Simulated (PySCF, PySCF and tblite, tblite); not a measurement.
# C₃H₇NO: a path driven as rotation about a bond, and NMR exchange, part 2 of 3

PySCF and tblite. Atoms count from 0. The steps go on from the part before.

## (11) Barriers, rates and exchange

The job: settings as JSON, then the geometry in Å.

```
{"job": {"smiles": "CNC(C)=O", "charge": 0, "mult": 1, "motion": "rotation", "what": "amide", "atoms": [2, 1], "drives": [{"terms": [["t", [3, 2, 1, 0], 0.25], ["t", [3, 2, 1, 8], 0.25], ["t", [4, 2, 1, 0], 0.25], ["t", [4, 2, 1, 8], 0.25]], "by": 180, "n": 12}], "flip": [2, 1], "study": "path", "level": {"kind": "nmr", "xc": "PBE0", "basis": "pcSseg-1"}, "fields": [90, 270, 800], "first": 0, "seed": 950, "kind": "path"}, "charge": 0, "multiplicity": 1}
C      1.887308    -0.066249    -0.028730
N      0.489371    -0.073004    -0.382216
C     -0.497422     0.101923     0.529142
C     -1.887709     0.049935    -0.072886
O     -0.280284     0.280689     1.707122
H      2.416469     0.734521    -0.549399
H      1.947155     0.100873     1.045486
H      2.354724    -1.022499    -0.272817
H      0.251686    -0.218040    -1.350053
H     -2.000354     0.826587    -0.826234
H     -2.621575     0.203325     0.712393
H     -2.058170    -0.918749    -0.537834
```

The log of the run:

```text
stationary points (kcal/mol above the start)
  n  kind          group   xTB      DFT    lowest mode
  0  minimum      Cs       0.00     0.00      77.0
  1  saddle       C1      16.53    19.14    -182.2
  2  saddle       C1      19.88    22.83    -197.9
  3  minimum      C1       0.64     2.36      42.5

GFN2-xTB energies: T/K, barrier G, reaction G (kcal/mol), k forward, k back (1/s)
 150.00    16.29     0.74   1.17e-11   7.08e-11
 200.00    16.39     0.76   1.03e-05   3.46e-05
 250.00    16.51     0.77     0.0388     0.0917
 298.15    16.63     0.79       7.99       15.1
 350.00    16.79     0.81        485        772
 400.00    16.94     0.83   9.34e+03   1.32e+04
 500.00    17.28     0.87      6e+05   7.18e+05

PBE0/pcSseg-1 + D3(BJ) energies: T/K, barrier G, reaction G (kcal/mol), k forward, k back (1/s)
 150.00    18.90     2.47   1.79e-15   3.53e-12
 200.00    19.00     2.48   1.43e-08   3.66e-06
 250.00    19.12     2.50     0.0002     0.0152
 298.15    19.25     2.51     0.0961       3.33
 350.00    19.41     2.53       11.2        213
 400.00    19.56     2.55        345   4.26e+03
 500.00    19.90     2.59   4.26e+04   2.89e+05
```

Barriers by level (kcal/mol; entropies in cal/(mol K)). Zero-point and thermal terms come from xTB in every row. ΔG‡ leaves symmetry out; the rate counts equivalent paths (a factor of 2) and all 2 saddles; effective ΔG‡, where given, is the barrier that would give that rate by Eyring's equation alone:

```tsv
level	ΔE‡	with zero-point	ΔH‡	ΔS‡	ΔG‡ (298 K)	ΔE of reaction	k at 298 K (1/s)	effective ΔG‡
GFN2-xTB	16.53	16.13	15.61	-3.4	16.63	0.64	8	16.22
PBE0/pcSseg-1 + D3(BJ)	19.14	18.75	18.23	-3.4	19.25	2.36	0.096	18.84
```

Sites that the driver pairs across this motion, and where their lines would merge (no couplings; faster rotations or exchange between molecules can average them sooner):

```tsv
nucleus	sites: shielding (ppm)	proton frequency (MHz)	spread (Hz)	coalescence (K)	lines at 298 K
17O	O4: -81.8; O4 (end): -103.3	800	2334	not given	–
13C	C0: 160.6; C0 (end): 155.7	800	984	not given	–
13C	C2: 18.6; C2 (end): 15.2	800	681	not given	–
13C	C3: 162.9; C3 (end): 165.3	800	497	not given	–
15N	N1: 149.3; N1 (end): 152.9	800	291	not given	–
1H	H5, H6, H7: 28.62; H5, H6, H7 (end): 28.80	800	141	not given	–
1H	H9, H10, H11: 29.88; H9, H10, H11 (end): 29.82	800	44	not given	–
```

A dash: the driver gave no coalescence for this row (it judged the minor form too scarce).

Rows that set an atom against itself at the end compare its shielding in the two forms.

Lines of quadrupolar nuclei are broad, so their coalescence could hardly be seen.

## (12) Shieldings, start: revPBE/pcSseg-1

The job: settings as JSON, then the geometry in Å.

```
{"job": {"kind": "nmr", "xc": "revPBE", "basis": "pcSseg-1", "pop": false}, "charge": 0, "multiplicity": 1}
C      1.887308    -0.066249    -0.028730
N      0.489371    -0.073004    -0.382216
C     -0.497422     0.101923     0.529142
C     -1.887709     0.049935    -0.072886
O     -0.280284     0.280689     1.707122
H      2.416469     0.734521    -0.549399
H      1.947155     0.100873     1.045486
H      2.354724    -1.022499    -0.272817
H      0.251686    -0.218040    -1.350053
H     -2.000354     0.826587    -0.826234
H     -2.621575     0.203325     0.712393
H     -2.058170    -0.918749    -0.537834
```

The log of the run:

```text
coarse grid: 9752 points
cycle   1  E = -248.2066924896  dE =  5.889e-01  |g| = 9.263e-01  |ddm| = 2.954e+00
cycle   2  E = -246.0925052226  dE =  2.114e+00  |g| = 2.939e+00  |ddm| = 5.683e+00
cycle   3  E = -248.3182038299  dE = -2.226e+00  |g| = 5.039e-01  |ddm| = 5.522e+00
cycle   4  E = -248.3660841090  dE = -4.788e-02  |g| = 2.788e-01  |ddm| = 6.192e-01
cycle   5  E = -248.3809828369  dE = -1.490e-02  |g| = 8.047e-02  |ddm| = 1.859e-01
cycle   6  E = -248.3822337910  dE = -1.251e-03  |g| = 2.600e-02  |ddm| = 7.081e-02
cycle   7  E = -248.3823970626  dE = -1.633e-04  |g| = 4.657e-03  |ddm| = 2.414e-02
cycle   8  E = -248.3824011303  dE = -4.068e-06  |g| = 1.122e-03  |ddm| = 4.167e-03
final grid: 93432 points
cycle   9  E = -248.4273938600  dE = -7.681e-06  |g| = 1.899e-02  |ddm| = 3.454e-02
cycle  10  E = -248.4269351854  dE =  4.587e-04  |g| = 5.154e-02  |ddm| = 5.063e-02
cycle  11  E = -248.4274577319  dE = -5.225e-04  |g| = 6.052e-03  |ddm| = 4.220e-02
cycle  12  E = -248.4274659458  dE = -8.214e-06  |g| = 6.474e-04  |ddm| = 4.844e-03
cycle  13  E = -248.4274660407  dE = -9.488e-08  |g| = 2.183e-04  |ddm| = 7.973e-04
cycle  14  E = -248.4274660499  dE = -9.163e-09  |g| = 4.451e-05  |ddm| = 1.714e-04
cycle  15  E = -248.4274660503  dE = -4.462e-10  |g| = 1.672e-05  |ddm| = 5.020e-05
converged SCF energy = -248.4274660503

GIAO shielding tensors (ppm)
atom      isotropic    diamagn.    paramagn.     s11        s22        s33       span
  0 C      156.013     244.552     -88.539    126.014    158.704    183.322     57.308
  1 N      142.938     327.543    -184.606     54.234    156.871    217.708    163.473
  2 C       21.834     247.388    -225.554    -65.282     39.349     91.435    156.717
  3 C      159.169     250.332     -91.163    130.969    155.242    191.297     60.328
  4 O      -75.135     401.722    -476.856   -391.605   -169.293    335.495    727.099
  5 H       29.324      28.817       0.507     23.970     27.769     36.232     12.261
  6 H       27.332      29.752      -2.420     23.378     27.680     30.939      7.561
  7 H       29.323      28.826       0.497     23.960     27.773     36.237     12.277
  8 H       27.449      36.013      -8.564     20.877     30.037     31.433     10.556
  9 H       29.859      30.175      -0.317     26.309     29.330     33.937      7.628
 10 H       30.158      28.871       1.287     26.592     28.662     35.219      8.627
 11 H       29.848      30.160      -0.311     26.313     29.301     33.931      7.618
```

Wall time 10 s (1 thread of Arm Neoverse V2, shared host); peak memory 0.54 GiB.

Key values: HOMO -5.48 eV, LUMO 0.03 eV; dipole 3.72 D.

## (13) Single-point energy, saddle of leg 1: revPBE/pcSseg-1

The job: settings as JSON, then the geometry in Å.

```
{"job": {"kind": "sp", "xc": "revPBE", "basis": "pcSseg-1", "pop": false}, "charge": 0, "multiplicity": 1}
C      1.696855    -0.272180    -0.081991
N      0.501986     0.426532    -0.550322
C     -0.541220     0.426854     0.441139
C     -1.781909    -0.245248    -0.063808
O     -0.411851     0.903127     1.534725
H      2.468025    -0.186438    -0.844444
H      2.081369     0.116980     0.868095
H      1.446959    -1.325075     0.047616
H      0.755128     1.394899    -0.738512
H     -2.116330     0.262848    -0.965079
H     -2.562873    -0.233680     0.690733
H     -1.536140    -1.268618    -0.338151
```

The log of the run:

```text
coarse grid: 9752 points
cycle   1  E = -248.1878066276  dE =  5.302e-01  |g| = 8.985e-01  |ddm| = 2.947e+00
cycle   2  E = -247.3859627274  dE =  8.018e-01  |g| = 2.133e+00  |ddm| = 2.740e+00
cycle   3  E = -248.3141177193  dE = -9.282e-01  |g| = 3.997e-01  |ddm| = 2.315e+00
cycle   4  E = -248.3490663215  dE = -3.495e-02  |g| = 9.971e-02  |ddm| = 4.003e-01
cycle   5  E = -248.3508720670  dE = -1.806e-03  |g| = 3.603e-02  |ddm| = 8.172e-02
cycle   6  E = -248.3511260734  dE = -2.540e-04  |g| = 1.048e-02  |ddm| = 3.032e-02
cycle   7  E = -248.3511494237  dE = -2.335e-05  |g| = 1.846e-03  |ddm| = 9.285e-03
cycle   8  E = -248.3511501206  dE = -6.969e-07  |g| = 6.207e-04  |ddm| = 2.400e-03
final grid: 93432 points
cycle   9  E = -248.3972608003  dE =  2.214e-05  |g| = 2.187e-02  |ddm| = 3.026e-02
cycle  10  E = -248.3966418414  dE =  6.190e-04  |g| = 6.042e-02  |ddm| = 5.370e-02
cycle  11  E = -248.3973491410  dE = -7.073e-04  |g| = 5.649e-03  |ddm| = 4.238e-02
cycle  12  E = -248.3973562223  dE = -7.081e-06  |g| = 5.408e-04  |ddm| = 4.176e-03
cycle  13  E = -248.3973562910  dE = -6.866e-08  |g| = 1.595e-04  |ddm| = 7.166e-04
cycle  14  E = -248.3973562969  dE = -5.922e-09  |g| = 3.182e-05  |ddm| = 1.562e-04
cycle  15  E = -248.3973562971  dE = -2.093e-10  |g| = 1.184e-05  |ddm| = 3.322e-05
converged SCF energy = -248.3973562971
```

Wall time 7.4 s (1 thread of Arm Neoverse V2, shared host); peak memory 0.46 GiB.

This run: HOMO -5.31 eV, LUMO -1.54 eV; dipole 1.69 D.

## (14) Shieldings, end: revPBE/pcSseg-1

The job: settings as JSON, then the geometry in Å.

```
{"job": {"kind": "nmr", "xc": "revPBE", "basis": "pcSseg-1", "pop": false}, "charge": 0, "multiplicity": 1}
C      1.398704    -0.387736    -0.399652
N      0.663498     0.787362    -0.006678
C     -0.649051     0.853745     0.321485
C     -1.414655    -0.444125     0.215304
O     -1.150632     1.902629     0.668208
H      2.406070    -0.097610    -0.687742
H      1.467152    -1.109876     0.419705
H      0.923913    -0.878256    -1.252186
H      1.171429     1.653892     0.089811
H     -1.407440    -0.801060    -0.812286
H     -2.440399    -0.272631     0.527554
H     -0.963545    -1.202586     0.850940
```

The log of the run:

```text
coarse grid: 9752 points
cycle   1  E = -248.2014716802  dE =  5.927e-01  |g| = 9.275e-01  |ddm| = 2.962e+00
cycle   2  E = -246.6225427511  dE =  1.579e+00  |g| = 2.668e+00  |ddm| = 6.173e+00
cycle   3  E = -248.3265799231  dE = -1.704e+00  |g| = 4.551e-01  |ddm| = 5.912e+00
cycle   4  E = -248.3661432203  dE = -3.956e-02  |g| = 2.282e-01  |ddm| = 5.306e-01
cycle   5  E = -248.3762666751  dE = -1.012e-02  |g| = 7.087e-02  |ddm| = 1.681e-01
cycle   6  E = -248.3772588897  dE = -9.922e-04  |g| = 2.054e-02  |ddm| = 5.881e-02
cycle   7  E = -248.3773602060  dE = -1.013e-04  |g| = 2.578e-03  |ddm| = 1.894e-02
cycle   8  E = -248.3773615429  dE = -1.337e-06  |g| = 7.021e-04  |ddm| = 2.709e-03
final grid: 93432 points
cycle   9  E = -248.4233059037  dE =  5.700e-06  |g| = 2.118e-02  |ddm| = 3.436e-02
cycle  10  E = -248.4226883049  dE =  6.176e-04  |g| = 5.940e-02  |ddm| = 5.918e-02
cycle  11  E = -248.4233873123  dE = -6.990e-04  |g| = 6.164e-03  |ddm| = 4.899e-02
cycle  12  E = -248.4233957899  dE = -8.478e-06  |g| = 7.343e-04  |ddm| = 4.952e-03
cycle  13  E = -248.4233959096  dE = -1.197e-07  |g| = 2.399e-04  |ddm| = 9.203e-04
cycle  14  E = -248.4233959212  dE = -1.160e-08  |g| = 5.739e-05  |ddm| = 2.124e-04
cycle  15  E = -248.4233959218  dE = -6.062e-10  |g| = 2.088e-05  |ddm| = 4.750e-05
converged SCF energy = -248.4233959218

GIAO shielding tensors (ppm)
atom      isotropic    diamagn.    paramagn.     s11        s22        s33       span
  0 C      150.593     245.449     -94.856    130.713    141.511    179.555     48.842
  1 N      145.646     326.280    -180.635     51.540    139.360    246.037    194.497
  2 C       18.868     245.833    -226.964    -64.898     32.494     89.010    153.907
  3 C      161.603     251.712     -90.109    144.945    155.766    184.098     39.153
  4 O      -99.967     399.152    -499.119   -367.040   -192.437    259.576    626.616
  5 H       28.962      28.707       0.255     24.920     27.325     34.640      9.721
  6 H       28.687      30.099      -1.412     24.727     26.953     34.381      9.654
  7 H       28.767      30.443      -1.675     25.111     27.454     33.737      8.626
  8 H       27.579      33.792      -6.213     22.325     25.951     34.459     12.134
  9 H       29.806      30.978      -1.172     26.260     29.390     33.770      7.510
 10 H       30.026      29.105       0.921     26.578     28.430     35.072      8.494
 11 H       29.873      31.214      -1.341     26.267     29.658     33.694      7.427
```

Wall time 10 s (1 thread of Arm Neoverse V2, shared host); peak memory 0.54 GiB.

This run: HOMO -5.35 eV, LUMO 0.05 eV; dipole 4.00 D.

## (15) Single-point energy: revPBE/pcSseg-1

The job: settings as JSON, then the geometry in Å.

```
{"job": {"kind": "sp", "xc": "revPBE", "basis": "pcSseg-1", "pop": false}, "charge": 0, "multiplicity": 1}
C      0.172577     1.104145    -1.818135
N      0.485599     0.425372    -0.571320
C     -0.571331     0.433585     0.395226
C     -1.859775    -0.256163    -0.004906
O     -0.422361     0.972720     1.452414
H      1.078699     1.141350    -2.420412
H     -0.621426     0.624209    -2.406615
H     -0.128730     2.124517    -1.585433
H      0.772148    -0.531548    -0.756327
H     -2.418603     0.403545    -0.667304
H     -2.461274    -0.447367     0.879091
H     -1.661084    -1.186732    -0.531907
```

The log of the run:

```text
coarse grid: 9752 points
cycle   1  E = -248.1730140263  dE =  5.468e-01  |g| = 9.144e-01  |ddm| = 2.944e+00
cycle   2  E = -247.2853680314  dE =  8.876e-01  |g| = 2.218e+00  |ddm| = 3.325e+00
cycle   3  E = -248.3100276355  dE = -1.025e+00  |g| = 3.831e-01  |ddm| = 2.880e+00
cycle   4  E = -248.3416293413  dE = -3.160e-02  |g| = 1.122e-01  |ddm| = 3.956e-01
cycle   5  E = -248.3440368556  dE = -2.408e-03  |g| = 3.521e-02  |ddm| = 9.608e-02
cycle   6  E = -248.3442757078  dE = -2.389e-04  |g| = 1.161e-02  |ddm| = 3.313e-02
cycle   7  E = -248.3443042183  dE = -2.851e-05  |g| = 1.882e-03  |ddm| = 9.980e-03
cycle   8  E = -248.3443049478  dE = -7.295e-07  |g| = 6.504e-04  |ddm| = 2.573e-03
final grid: 93432 points
cycle   9  E = -248.3912457391  dE =  1.357e-05  |g| = 2.161e-02  |ddm| = 3.116e-02
cycle  10  E = -248.3906570761  dE =  5.887e-04  |g| = 5.897e-02  |ddm| = 5.348e-02
cycle  11  E = -248.3913314406  dE = -6.744e-04  |g| = 5.958e-03  |ddm| = 4.217e-02
cycle  12  E = -248.3913392356  dE = -7.795e-06  |g| = 6.099e-04  |ddm| = 4.728e-03
cycle  13  E = -248.3913393181  dE = -8.253e-08  |g| = 2.119e-04  |ddm| = 7.932e-04
cycle  14  E = -248.3913393277  dE = -9.574e-09  |g| = 4.392e-05  |ddm| = 1.861e-04
cycle  15  E = -248.3913393280  dE = -3.578e-10  |g| = 1.666e-05  |ddm| = 5.127e-05
converged SCF energy = -248.3913393280
```

Wall time 7.7 s (1 thread of Arm Neoverse V2, shared host); peak memory 0.46 GiB.

In short: HOMO -5.37 eV, LUMO -1.51 eV; dipole 3.61 D.

## (16) Second level: revPBE/pcSseg-1 + D3(BJ)

The job: settings as JSON, then the geometry in Å.

```
{"job": {"smiles": "CNC(C)=O", "charge": 0, "mult": 1, "motion": "rotation", "what": "amide", "atoms": [2, 1], "drives": [{"terms": [["t", [3, 2, 1, 0], 0.25], ["t", [3, 2, 1, 8], 0.25], ["t", [4, 2, 1, 0], 0.25], ["t", [4, 2, 1, 8], 0.25]], "by": 180, "n": 12}], "flip": [2, 1], "study": "path", "level": {"kind": "nmr", "xc": "revPBE", "basis": "pcSseg-1", "wide": true}, "fields": [90, 270, 800], "first": 0, "seed": 950, "kind": "pathvar"}, "charge": 0, "multiplicity": 1}
C      1.887308    -0.066249    -0.028730
N      0.489371    -0.073004    -0.382216
C     -0.497422     0.101923     0.529142
C     -1.887709     0.049935    -0.072886
O     -0.280284     0.280689     1.707122
H      2.416469     0.734521    -0.549399
H      1.947155     0.100873     1.045486
H      2.354724    -1.022499    -0.272817
H      0.251686    -0.218040    -1.350053
H     -2.000354     0.826587    -0.826234
H     -2.621575     0.203325     0.712393
H     -2.058170    -0.918749    -0.537834
```

The log of the run:

```text
stationary points (kcal/mol above the start)
  n  kind          group   xTB      DFT    lowest mode
  0  minimum      Cs       0.00     0.00      77.0
  1  saddle       C1      16.53    18.77    -182.2
  2  saddle       C1      19.88    22.15    -197.9
  3  minimum      C1       0.64     2.02      42.5

GFN2-xTB energies: T/K, barrier G, reaction G (kcal/mol), k forward, k back (1/s)
 150.00    16.29     0.74   1.17e-11   7.08e-11
 200.00    16.39     0.76   1.03e-05   3.46e-05
 250.00    16.51     0.77     0.0388     0.0917
 298.15    16.63     0.79       7.99       15.1
 350.00    16.79     0.81        485        772
 400.00    16.94     0.83   9.34e+03   1.32e+04
 500.00    17.28     0.87      6e+05   7.18e+05

PBE0/pcSseg-1 + D3(BJ) energies: T/K, barrier G, reaction G (kcal/mol), k forward, k back (1/s)
 150.00    18.90     2.47   1.79e-15   3.53e-12
 200.00    19.00     2.48   1.43e-08   3.66e-06
 250.00    19.12     2.50     0.0002     0.0152
 298.15    19.25     2.51     0.0961       3.33
 350.00    19.41     2.53       11.2        213
 400.00    19.56     2.55        345   4.26e+03
 500.00    19.90     2.59   4.26e+04   2.89e+05

revPBE/pcSseg-1 + D3(BJ) energies: T/K, barrier G, reaction G (kcal/mol), k forward, k back (1/s)
 150.00    18.53     2.13   6.38e-15   4.04e-12
 200.00    18.63     2.14   3.69e-08   4.05e-06
 250.00    18.75     2.16   0.000428     0.0164
 298.15    18.87     2.17      0.182       3.57
 350.00    19.03     2.19       19.4        226
 400.00    19.18     2.21        558   4.51e+03
 500.00    19.52     2.25    6.3e+04   3.04e+05
```

Barriers by level (kcal/mol; entropies in cal/(mol K)). Zero-point and thermal terms come from xTB in every row. ΔG‡ leaves symmetry out; the rate counts equivalent paths (a factor of 2) and all 2 saddles; effective ΔG‡, where given, is the barrier that would give that rate by Eyring's equation alone:

```tsv
level	ΔE‡	with zero-point	ΔH‡	ΔS‡	ΔG‡ (298 K)	ΔE of reaction	k at 298 K (1/s)	effective ΔG‡
GFN2-xTB	16.53	16.13	15.61	-3.4	16.63	0.64	8	16.22
PBE0/pcSseg-1 + D3(BJ)	19.14	18.75	18.23	-3.4	19.25	2.36	0.096	18.84
revPBE/pcSseg-1 + D3(BJ)	18.77	18.37	17.85	-3.4	18.87	2.02	0.18	18.46
```

## (17) Shieldings, start: PBE0/pcSseg-1

The job: settings as JSON, then the geometry in Å.

```
{"job": {"kind": "nmr", "xc": "PBE0", "basis": "pcSseg-1", "grid": 1, "pop": false}, "charge": 0, "multiplicity": 1}
C      1.887308    -0.066249    -0.028730
N      0.489371    -0.073004    -0.382216
C     -0.497422     0.101923     0.529142
C     -1.887709     0.049935    -0.072886
O     -0.280284     0.280689     1.707122
H      2.416469     0.734521    -0.549399
H      1.947155     0.100873     1.045486
H      2.354724    -1.022499    -0.272817
H      0.251686    -0.218040    -1.350053
H     -2.000354     0.826587    -0.826234
H     -2.621575     0.203325     0.712393
H     -2.058170    -0.918749    -0.537834
```

The log of the run:

```text
final grid: 43144 points
cycle   1  E = -248.0738751563  dE =  6.880e-01  |g| = 8.300e-01  |ddm| = 2.899e+00
cycle   2  E = -247.6001030602  dE =  4.738e-01  |g| = 1.746e+00  |ddm| = 2.482e+00
cycle   3  E = -248.2056860810  dE = -6.056e-01  |g| = 1.780e-01  |ddm| = 1.938e+00
cycle   4  E = -248.2118737721  dE = -6.188e-03  |g| = 7.399e-02  |ddm| = 1.677e-01
cycle   5  E = -248.2129458874  dE = -1.072e-03  |g| = 1.863e-02  |ddm| = 4.921e-02
cycle   6  E = -248.2130170702  dE = -7.118e-05  |g| = 4.794e-03  |ddm| = 1.426e-02
cycle   7  E = -248.2130218361  dE = -4.766e-06  |g| = 8.749e-04  |ddm| = 3.816e-03
cycle   8  E = -248.2130219852  dE = -1.491e-07  |g| = 3.073e-04  |ddm| = 1.137e-03
cycle   9  E = -248.2130220073  dE = -2.214e-08  |g| = 4.772e-05  |ddm| = 2.917e-04
cycle  10  E = -248.2130220079  dE = -5.296e-10  |g| = 9.325e-06  |ddm| = 6.328e-05
converged SCF energy = -248.2130220079

GIAO shielding tensors (ppm)
atom      isotropic    diamagn.    paramagn.     s11        s22        s33       span
  0 C      160.572     244.552     -83.979    131.894    162.553    187.269     55.374
  1 N      149.345     329.061    -179.716     55.539    163.333    229.164    173.625
  2 C       18.602     246.865    -228.263    -72.626     31.348     97.084    169.710
  3 C      162.860     250.675     -87.815    135.650    157.810    195.121     59.471
  4 O      -81.821     401.589    -483.410   -407.542   -182.820    344.899    752.442
  5 H       29.286      28.690       0.596     23.821     27.574     36.463     12.643
  6 H       27.303      29.424      -2.121     23.110     27.616     31.184      8.074
  7 H       29.286      28.698       0.587     23.811     27.579     36.468     12.657
  8 H       27.465      35.912      -8.447     20.727     30.262     31.406     10.678
  9 H       29.841      29.931      -0.090     26.184     29.137     34.201      8.017
 10 H       29.954      28.643       1.311     26.051     28.334     35.477      9.427
 11 H       29.830      29.914      -0.084     26.187     29.104     34.198      8.010
```

It took 4.5 s on 1 thread of Arm Neoverse V2, shared host; peak memory 0.54 GiB.

This run: HOMO -7.22 eV, LUMO 1.04 eV; dipole 3.88 D.

## (18) Single-point energy, saddle of leg 1: PBE0/pcSseg-1

The job: settings as JSON, then the geometry in Å.

```
{"job": {"kind": "sp", "xc": "PBE0", "basis": "pcSseg-1", "grid": 1, "pop": false}, "charge": 0, "multiplicity": 1}
C      1.696855    -0.272180    -0.081991
N      0.501986     0.426532    -0.550322
C     -0.541220     0.426854     0.441139
C     -1.781909    -0.245248    -0.063808
O     -0.411851     0.903127     1.534725
H      2.468025    -0.186438    -0.844444
H      2.081369     0.116980     0.868095
H      1.446959    -1.325075     0.047616
H      0.755128     1.394899    -0.738512
H     -2.116330     0.262848    -0.965079
H     -2.562873    -0.233680     0.690733
H     -1.536140    -1.268618    -0.338151
```

The log of the run:

```text
final grid: 43144 points
cycle   1  E = -248.0516902985  dE =  6.174e-01  |g| = 8.088e-01  |ddm| = 2.897e+00
cycle   2  E = -247.7018556613  dE =  3.498e-01  |g| = 1.583e+00  |ddm| = 1.798e+00
cycle   3  E = -248.1751162002  dE = -4.733e-01  |g| = 1.776e-01  |ddm| = 1.355e+00
cycle   4  E = -248.1816379479  dE = -6.522e-03  |g| = 5.886e-02  |ddm| = 1.789e-01
cycle   5  E = -248.1823060859  dE = -6.681e-04  |g| = 1.449e-02  |ddm| = 4.447e-02
cycle   6  E = -248.1823463623  dE = -4.028e-05  |g| = 4.085e-03  |ddm| = 1.085e-02
cycle   7  E = -248.1823496699  dE = -3.308e-06  |g| = 9.380e-04  |ddm| = 3.411e-03
cycle   8  E = -248.1823498324  dE = -1.625e-07  |g| = 2.659e-04  |ddm| = 1.136e-03
cycle   9  E = -248.1823498476  dE = -1.521e-08  |g| = 5.300e-05  |ddm| = 2.409e-04
cycle  10  E = -248.1823498482  dE = -6.290e-10  |g| = 8.917e-06  |ddm| = 7.350e-05
converged SCF energy = -248.1823498482
```

It took 2.1 s on 1 thread of Arm Neoverse V2, shared host; peak memory 0.46 GiB.

In short: HOMO -6.97 eV, LUMO -0.45 eV; dipole 1.81 D.

[end of part 2 of 3]
